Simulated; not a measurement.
**BF2H (ac1l3f57): a chain of runs**

We compute a geometry optimisation (singlet BF2H, PBE0-DH/6-31G*), then vibrational wavenumbers (singlet BF2H, PBE0-DH/6-31G*), then the energy (singlet BF2H, wB97X/def2-SVP), then the energy (doublet BF2H+, U-wB97X/def2-SVP), then a geometry optimisation (doublet BF2H+, UPBE0-DH/6-31G*) of BF2H and its partners. 

The calculation is run with an electronic-structure code.

### 1 The structure to begin with

BF2H: 4 atoms, total charge 0, spin state singlet. SMILES: `FBF`. The start is not the relaxed shape. The run starts from this shape.

Bond lengths: F1–B2 1.445 Å, B2–F3 1.263 Å, B2–H4 1.130 Å. Angles: F1–B2–F3 112.6°, F1–B2–H4 119.1°, F3–B2–H4 128.0°.

### 2 A geometry optimisation at PBE0-DH/6-31G(d) (Cartesian functions) (run 1)

The input, molecule.yaml:

```yaml
crystal:
  periodic: [false, false, false]
  atoms:
    - {symbol: F, position_ang: [1.181763, 0.540968, -0.376997]}
    - {symbol: B, position_ang: [-0.046772, -0.120183, -0.000083]}
    - {symbol: F, position_ang: [-1.072671, 0.474861, -0.435416]}
    - {symbol: H, position_ang: [-0.000527, -1.019007, 0.682953]}
basis:
  gaussian: {orbitals: "6-31G*"}
hamiltonian: {xc: {name: PBE0-DH}}
relax: {}
```

Started as:

```bash
$ dft run molecule.yaml --threads 1 --pin off --max-ram 2610MiB --events-out events.jsonl --progress --plain --runs-dir runs
```

Log:

```text
Warning: RAYON_NUM_THREADS=1 ignored (pool sized by the plan → 1); use --threads N
The last accepted step is kept in runs//last_step.txt (removed where the run ends without a failure and the disk answers)
[... 21 lines left out ...]
3 core orbitals not correlated: weight in the atoms' cores, before any rotation towards them, 1.000 or more for the frozen orbitals, at most 0.000 for the correlated occupied ones
[... 24 lines left out ...]
3 core orbitals not correlated: weight in the atoms' cores, before any rotation towards them, 1.000 or more for the frozen orbitals, at most 0.000 for the correlated occupied ones
[... 19 lines left out ...]
Total energy: -6122.34335840 eV, -224.9919685479 hartree
[... 4 lines left out ...]
Dipole moment:    -0.001453    -0.131051     0.092488 e Å
```

Wall time 11 s (1 thread of Arm Neoverse V2, shared host); peak memory 0.1 GiB.

The path in brief:

| step | energy from the first frame kept (eV) | largest force (eV/Å) |
| --- | --- | --- |
| 1 | 0.0000 | 6.1006 |
| 2 | 0.0765 | 4.6659 |
| 3 | -0.4052 | 1.2780 |
| 4 | -0.4282 | 0.0762 |
| 5 | -0.4283 | 0.0175 |
| 6 | -0.4283 | 0.0003 |

After the run. Bond lengths: F1–B2 1.313 Å, B2–F3 1.313 Å, B2–H4 1.187 Å. Angles: F1–B2–F3 118.3°, F1–B2–H4 120.9°, F3–B2–H4 120.9°.

### 3 Vibrational wavenumbers at PBE0-DH/6-31G(d) (Cartesian functions) (run 2)

The input, run.yaml:

```yaml
crystal:
  periodic: [false, false, false]
  atoms:
    - {symbol: F, position_ang: [1.146626, 0.506651, -0.351774]}
    - {symbol: B, position_ang: [0.015076, -0.063565, -0.009289]}
    - {symbol: F, position_ang: [-1.104325, 0.466774, -0.443492]}
    - {symbol: H, position_ang: [0.004416, -1.033221, 0.675012]}
basis:
  gaussian:
    orbitals: "6-31G*"
hamiltonian:
  xc: {name: PBE0-DH}
phonons:
  amplitude: 0.001
  temperatures: {t_min: 298.15, t_max: 298.15, t_step: 1}
```

Started as:

```bash
$ dft run run.yaml --threads 1 --pin off --max-ram 2610MiB --events-out events.jsonl --progress --plain --runs-dir runs
```

Log:

```text
Warning: RAYON_NUM_THREADS=1 ignored (pool sized by the plan → 1); use --threads N
[... 12 lines left out ...]
3 core orbitals not correlated: weight in the atoms' cores, before any rotation towards them, 1.000 or more for the frozen orbitals, at most 0.000 for the correlated occupied ones
[... 44 lines left out ...]
3 core orbitals not correlated: weight in the atoms' cores, before any rotation towards them, 1.000 or more for the frozen orbitals, at most 0.000 for the correlated occupied ones
[... 42 lines left out ...]
3 core orbitals not correlated: weight in the atoms' cores, before any rotation towards them, 1.000 or more for the frozen orbitals, at most 0.000 for the correlated occupied ones
[... 37 lines left out ...]
Dipole moment:    -0.001452    -0.131052     0.092486 e Å
Vibrations: 547.82 959.19 1139.48 1206.87 1509.98 2789.94 cm⁻¹, zero-point energy 0.505439 eV
```

Run time: 25 s. Hardware: 1 thread of Arm Neoverse V2, shared host; peak memory 0.099 GiB.

### 4 The energy at wB97X/def2-SVP (run 3)

The input, molecule.yaml:

```yaml
crystal:
  periodic: [false, false, false]
  atoms:
    - symbol: F
      position_ang: [1.146626, 0.506651, -0.351774]
    - symbol: B
      position_ang: [0.015076, -0.063565, -0.009289]
    - symbol: F
      position_ang: [-1.104325, 0.466774, -0.443492]
    - symbol: H
      position_ang: [0.004416, -1.033221, 0.675012]
basis:
  gaussian:
    orbitals: def2-SVP
hamiltonian:
  xc: {name: wB97X}
output: {orbitals: {seedname: orbitals}}
```

Started as:

```bash
$ dft run molecule.yaml --threads 1 --pin off --max-ram 2610MiB --events-out events.jsonl --progress --plain --runs-dir runs
```

Log, cut to the lines that bear on the results:

```text
Warning: RAYON_NUM_THREADS=1 ignored (pool sized by the plan → 1); use --threads N
Functional definition: wB97X
  name "wB97X"
[...]
      + exact_x_lr(omega)
[...]
      + integral(e_c_pw_opposite_spin*poly(b97_u_opposite, 1, cos1, cos2, cos3, cos4))
508 factors; their error is unknown
110 factors; integrals over basis functions are off by at most 1.3e-5 eV
[...]
mean field -6123.16725137 eV, -225.0222460560 hartree, gradient 5.0e-5 eV, S^2 0.000000; 0 other end points of the search recorded, 0 dependent functions left out
reference -6123.16723138 eV, -225.0222453215 hartree; 12, 12 occupied and 35, 35 virtual orbitals, 508 factors
Total energy: -6123.16723138 eV, -225.0222453215 hartree
```

It took 1.4 s on 1 thread of Arm Neoverse V2, shared host; peak memory 0.1 GiB.

### 5 The doublet cation: a single-point energy at U-wB97X/def2-SVP (run 4)

The input, in.yaml:

```yaml
crystal:
  periodic: [false, false, false]
  atoms:
    - {symbol: F, position_ang: [1.146626, 0.506651, -0.351774]}
    - {symbol: B, position_ang: [0.015076, -0.063565, -0.009289]}
    - {symbol: F, position_ang: [-1.104325, 0.466774, -0.443492]}
    - {symbol: H, position_ang: [0.004416, -1.033221, 0.675012]}
basis:
  gaussian: {orbitals: def2-SVP}
hamiltonian: {xc: {name: wB97X}}
total_charge: 1
magnetization: {spin_polarized: true, initial_magnetization: 1}
```

Started as:

```bash
$ dft run in.yaml --threads 1 --pin off --max-ram 2610MiB --events-out events.jsonl --progress --plain --runs-dir runs
```

Log, cut to the lines that bear on the results:

```text
Warning: RAYON_NUM_THREADS=1 ignored (pool sized by the plan → 1); use --threads N
[... 2 set-up lines as earlier in the session ...]
[...]
      + exact_x_lr(omega)
[...]
      + integral(e_c_pw_opposite_spin*poly(b97_u_opposite, 1, cos1, cos2, cos3, cos4))
447 factors; integrals over basis functions are off by at most 1.3e-3 eV
110 factors; integrals over basis functions are off by at most 1.3e-5 eV
[...]
mean field -6108.99370649 eV, -224.5013778890 hartree, gradient 5.8e-5 eV, S^2 0.755726; 3 other end points of the search recorded, 0 dependent functions left out
reference -6108.99368868 eV, -224.5013772344 hartree; 12, 11 occupied and 35, 36 virtual orbitals, 447 factors
Total energy: -6108.99368868 eV, -224.5013772344 hartree
```

It took 3.6 s on 1 thread of Arm Neoverse V2, shared host; peak memory 0.14 GiB.

### 6 The doublet cation: a geometry optimisation at UPBE0-DH/6-31G(d) (Cartesian functions) (run 5)

The input, job.yaml:

```yaml
crystal:
  periodic: [false, false, false]
  atoms:
    - symbol: F
      position_ang: [1.146626, 0.506651, -0.351774]
    - symbol: B
      position_ang: [0.015076, -0.063565, -0.009289]
    - symbol: F
      position_ang: [-1.104325, 0.466774, -0.443492]
    - symbol: H
      position_ang: [0.004416, -1.033221, 0.675012]
basis:
  gaussian:
    orbitals: "6-31G*"
total_charge: 1
relax: {}
hamiltonian:
  xc: {name: PBE0-DH}
magnetization:
  spin_polarized: true
  initial_magnetization: 1
```

Started as:

```bash
$ dft run job.yaml --threads 1 --pin off --max-ram 2610MiB --events-out events.jsonl --progress --plain --runs-dir runs
```

Log:

```text
Warning: RAYON_NUM_THREADS=1 ignored (pool sized by the plan → 1); use --threads N
[... 1 set-up line as earlier in the session ...]
[... 31 lines left out ...]
3 core orbitals not correlated: weight in the atoms' cores, before any rotation towards them, 1.000 or more for the frozen orbitals, at most 0.000 for the correlated occupied ones
[... 24 lines left out ...]
3 core orbitals not correlated: weight in the atoms' cores, before any rotation towards them, 1.000 or more for the frozen orbitals, at most 0.000 for the correlated occupied ones
[... 19 lines left out ...]
Total energy: -6109.33731316 eV, -224.5140052012 hartree
[... 4 lines left out ...]
Dipole moment:    -0.005259    -0.482584     0.339104 e Å
```

Wall time 23 s (1 thread of Arm Neoverse V2, shared host); peak memory 0.12 GiB.

Steps, from the record of the run:

| step | energy from the first frame kept (eV) | largest force (eV/Å) |
| --- | --- | --- |
| 1 | 0.0000 | 7.7133 |
| 2 | -0.5412 | 5.2207 |
| 3 | -0.9622 | 2.8434 |
| 4 | -1.0783 | 0.4124 |
| 5 | -1.0995 | 0.2160 |
| 6 | -1.1051 | 0.0476 |
| 7 | -1.1052 | 0.0083 |

After the run. Bond lengths: F1–B2 1.251 Å, B2–F3 1.251 Å. Angles: F1–B2–F3 150.7°. A long contact: B2–H4 1.544 Å.

### 7 Results

| quantity | value |
| --- | --- |
| run 1, PBE0-DH/6-31G*: total energy at the end | -224.99197 Eh |
| run 1, PBE0-DH/6-31G*: dipole moment | 0.77 D |
| run 2, PBE0-DH/6-31G*: largest force on an atom | 0.000 eV/Å |
| run 2, PBE0-DH/6-31G*: lowest harmonic wavenumber | 548 cm⁻¹ |
| run 2, PBE0-DH/6-31G*: highest harmonic wavenumber | 2790 cm⁻¹ |
| run 2, PBE0-DH/6-31G*: zero-point energy | 48.8 kJ/mol |
| run 3, wB97X/def2-SVP: total energy | -225.02225 Eh |
| run 3, wB97X/def2-SVP: HOMO energy | -13.27 eV |
| run 3, wB97X/def2-SVP: LUMO energy | 2.48 eV |
| run 3, wB97X/def2-SVP: HOMO–LUMO gap | 15.75 eV |
| doublet cation, run 4: total energy | -224.50138 Eh |
| doublet cation, run 4: ⟨S²⟩ | 0.756 |
| doublet cation, run 5: total energy at the end | -224.51401 Eh |
| doublet cation, run 5: ⟨S²⟩ | 0.753 |
| vertical ionisation energy (to the doublet cation), wB97X/def2-SVP | 14.174 eV |
| adiabatic ionisation energy (to the doublet cation, no zero-point term), PBE0-DH/6-31G* | 13.006 eV |

At wB97X/def2-SVP: the vertical ionisation energy comes to 14.17 eV (327 kcal/mol). The negative HOMO energy of the first species, 13.27 eV, lies 0.90 eV below that difference. At PBE0-DH/6-31G*: the adiabatic ionisation energy (to the doublet cation, no zero-point term) is 13.01 eV (300 kcal/mol). The optimisation (run 1, PBE0-DH/6-31G*) took 5 steps and changed the energy by -0.428 eV. All 6 modes are real, so the shape is a minimum at this level.
